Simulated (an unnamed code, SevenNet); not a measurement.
## Solid ammonia: properties by level of theory

| level (code) | equilibrium lattice constant a (Å) | bulk modulus (GPa) |
|---|---|---|
| SevenNet-l3i5 (SevenNet) | 5.137 | 9.1 |
| PBE (unnamed code) | 5.216 | 5.9 |
| r²SCAN (unnamed code) | 5.010 | 7.6 |

Caveats: the cell comes from a level without a dispersion term, which matters for the spacing of layers, chains or molecules (PBE, r²SCAN). The unnamed code's density-functional and Hartree–Fock values are scalar-relativistic unless marked +SOC, with PAW data made under PBE.

The computed numbers hold no vibrational or temperature effects.

The unnamed code is an electronic-structure program.
